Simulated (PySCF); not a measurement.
PySCF input (CCSD(T)/cc-pVDZ):

```python
from pyscf import gto, scf, mp, cc as ccmod

mol = gto.M(
    atom='''
    C     0.00394345    0.00524516    0.76725426
    Cl   -0.01752138    1.48253369   -0.22626440
    Cl    0.01529894   -1.48548974   -0.20614288
    H    -0.89039947   -0.00050138    1.37837936
    H     0.90452024    0.01928333    1.36901878
    ''',
    basis='cc-pvdz',
    charge=0,
    spin=0,
    verbose=4,
)

mf = scf.RHF(mol)
mf.conv_tol = 1e-10
mf.max_cycle = 100
mf.kernel()
mp2 = mp.MP2(mf, frozen=11).run()
cc = ccmod.CCSD(mf, frozen=11)
cc.max_cycle = 100
cc.kernel()
et = cc.ccsd_t()
print(f'E(CCSD(T)) = {cc.e_tot + et:.9f}')
```

Output:

```
PySCF version 2.14.0

[INPUT] verbose = 4
[INPUT] num. atoms = 5
[INPUT] num. electrons = 42
[INPUT] charge = 0
[INPUT] spin (= nelec alpha-beta = 2S) = 0
[INPUT] symmetry False subgroup None
[INPUT] Mole.unit = angstrom
[INPUT] Symbol           X                Y                Z      unit          X                Y                Z       unit  Magmom
[INPUT]  1 C      0.003943450000   0.005245160000   0.767254260000 AA    0.007452040486   0.009911915880   1.449900419306 Bohr   0.0
[INPUT]  2 Cl    -0.017521380000   1.482533690000  -0.226264400000 AA   -0.033110609524   2.801582644541  -0.427577747739 Bohr   0.0
[INPUT]  3 Cl     0.015298940000  -1.485489740000  -0.206142880000 AA    0.028910806596  -2.807168769451  -0.389553585729 Bohr   0.0
[INPUT]  4 H     -0.890399470000  -0.000501380000   1.378379360000 AA   -1.682611139758  -0.000947470884   2.604759486153 Bohr   0.0
[INPUT]  5 H      0.904520240000   0.019283330000   1.369018780000 AA    1.709295527726   0.036440212470   2.587070553586 Bohr   0.0

nuclear repulsion = 133.605511501017
number of shells = 21
number of NR pGTOs = 122
number of NR cGTOs = 60
basis = cc-pvdz
ecp = {}

******** <class 'pyscf.scf.hf.RHF'> ********
method = RHF
initial guess = minao
damping factor = 0
level_shift factor = 0
DIIS = <class 'pyscf.scf.diis.CDIIS'>
diis_start_cycle = 1
diis_space = 8
diis_damp = 0
SCF conv_tol = 1e-10
SCF conv_tol_grad = None
SCF max_cycles = 100
direct_scf = True
direct_scf_tol = 1e-13
Set gradient conv threshold to 1e-05
Initial guess from minao.
init E= -958.281601598695
  HOMO = -0.345249983457155  LUMO = 0.0543704155866003  gap/eV = 10.87422
cycle= 1 E= -957.943088374937  delta_E= 0.339  |g|= 0.529  |ddm|= 1.86
  HOMO = -0.443021631286329  LUMO = 0.0809633681295012  gap/eV = 14.25836
cycle= 2 E= -957.998006690601  delta_E= -0.0549  |g|= 0.366  |ddm|= 0.709
  HOMO = -0.443670938345804  LUMO = 0.138206179714581  gap/eV = 15.83368
cycle= 3 E= -958.030702480412  delta_E= -0.0327  |g|= 0.0342  |ddm|= 0.26
  HOMO = -0.445522652534351  LUMO = 0.145428343068984  gap/eV = 16.08060
cycle= 4 E= -958.031471281082  delta_E= -0.000769  |g|= 0.00723  |ddm|= 0.0747
  HOMO = -0.444867332052696  LUMO = 0.145858447153991  gap/eV = 16.07447
cycle= 5 E= -958.031514456141  delta_E= -4.32e-05  |g|= 0.00234  |ddm|= 0.0197
  HOMO = -0.445290579025384  LUMO = 0.14578855518761  gap/eV = 16.08408
cycle= 6 E= -958.031518355562  delta_E= -3.9e-06  |g|= 0.000664  |ddm|= 0.00615
  HOMO = -0.445234200556202  LUMO = 0.145915613558194  gap/eV = 16.08601
cycle= 7 E= -958.031518668531  delta_E= -3.13e-07  |g|= 0.000103  |ddm|= 0.00177
  HOMO = -0.445238513573772  LUMO = 0.145913030320969  gap/eV = 16.08605
cycle= 8 E= -958.03151867724  delta_E= -8.71e-09  |g|= 2.1e-05  |ddm|= 0.000282
  HOMO = -0.445239236516086  LUMO = 0.145912566988192  gap/eV = 16.08606
cycle= 9 E= -958.031518677628  delta_E= -3.88e-10  |g|= 5.61e-06  |ddm|= 5.79e-05
  HOMO = -0.445239336958519  LUMO = 0.145912864831669  gap/eV = 16.08607
cycle= 10 E= -958.031518677663  delta_E= -3.48e-11  |g|= 1.43e-06  |ddm|= 1.7e-05
  HOMO = -0.445239291505058  LUMO = 0.14591288319154  gap/eV = 16.08607
Extra cycle  E= -958.031518677662  delta_E= 6.82e-13  |g|= 6.83e-07  |ddm|= 3.14e-06
converged SCF energy = -958.031518677662

******** <class 'pyscf.mp.mp2.RMP2'> ********
nocc = 10, nmo = 49
frozen orbitals 11
E(RMP2) = -958.446545672925  E_corr = -0.415026995263366
E(SCS-RMP2) = -958.436731009367  E_corr = -0.405212331704906
E_corr(same-spin) = -0.107100072243616
E_corr(oppo-spin) = -0.30792692301975

******** <class 'pyscf.cc.ccsd.CCSD'> ********
CC2 = 0
CCSD nocc = 10, nmo = 49
frozen orbitals 11
max_cycle = 100
direct = 0
conv_tol = 1e-07
conv_tol_normt = 1e-05
diis_space = 6
diis_start_cycle = 0
diis_start_energy_diff = 1e+09
Init t2, MP2 energy = -958.446545672864  E_corr(MP2) -0.415026995202186
Init E_corr(CCSD) = -0.415026995202466
cycle = 1  E_corr(CCSD) = -0.438240408642376  dE = -0.0232134134  norm(t1,t2) = 0.0455818
cycle = 2  E_corr(CCSD) = -0.446958074568474  dE = -0.00871766593  norm(t1,t2) = 0.0141402
cycle = 3  E_corr(CCSD) = -0.448746926254236  dE = -0.00178885169  norm(t1,t2) = 0.0057215
cycle = 4  E_corr(CCSD) = -0.449712502803232  dE = -0.000965576549  norm(t1,t2) = 0.00191338
cycle = 5  E_corr(CCSD) = -0.449672016072446  dE = 4.04867308e-05  norm(t1,t2) = 0.000463785
cycle = 6  E_corr(CCSD) = -0.449650582616635  dE = 2.14334558e-05  norm(t1,t2) = 0.000108839
cycle = 7  E_corr(CCSD) = -0.449652054467907  dE = -1.47185127e-06  norm(t1,t2) = 5.17562e-05
cycle = 8  E_corr(CCSD) = -0.449653476650302  dE = -1.42218239e-06  norm(t1,t2) = 1.46212e-05
cycle = 9  E_corr(CCSD) = -0.449652918329427  dE = 5.58320875e-07  norm(t1,t2) = 5.43652e-06
cycle = 10  E_corr(CCSD) = -0.449652869462079  dE = 4.88673486e-08  norm(t1,t2) = 1.58408e-06
CCSD converged
E(CCSD) = -958.4811715471241  E_corr = -0.4496528694620786
CCSD(T) correction = -0.0112707029832189
E(CCSD(T)) = -958.492442250
```
